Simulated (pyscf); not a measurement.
HO–SiH(OH)–F + H• -> HO–SiH•–F + H₂O (substitution at O; doublet surface; O–Si broken, H–O formed). PySCF, gas phase, ωB97X-D3(BJ)/def2-SVP geometries. Energies in kcal/mol from the separated reactants.

```tsv
level	barrier	reaction energy
ωB97X-D3(BJ)/def2-TZVP	(withheld)	+17.6
PBE/def2-TZVP	(withheld)	(withheld)
r²SCAN/def2-TZVP	26.2	+14.6
M06-2X/def2-TZVP	34.1	+17.9
ωB97M-D3(BJ)/def2-TZVP	33.7	+17.5
HF/def2-TZVP	57.4	+21.7
```

### Question
Some entries are withheld; supply them.

### Answer

- ωB97X-D3(BJ)/def2-TZVP, barrier: 37.2
- PBE/def2-TZVP, barrier: 22.4
- PBE/def2-TZVP, reaction energy: +11.7

The functionals in the table span 14.8 kcal/mol in this barrier, from PBE to ωB97X-D3(BJ)/def2-TZVP. On the product side the descent ends in a bound adduct, 8.3 kcal/mol under the separated species and 27.8 kcal/mol under the saddle at ωB97X-D3(BJ)/def2-TZVP. A lower saddle from the same reactants only leads back to HO–SiH(OH)–F + H•, with no net reaction (barrier +13.8 kcal/mol at ωB97M-D3(BJ)/def2-TZVP, against +33.7 kcal/mol here). One saddle was located; it need not be the lowest between these sides. The angle at the attacked O is 139°.
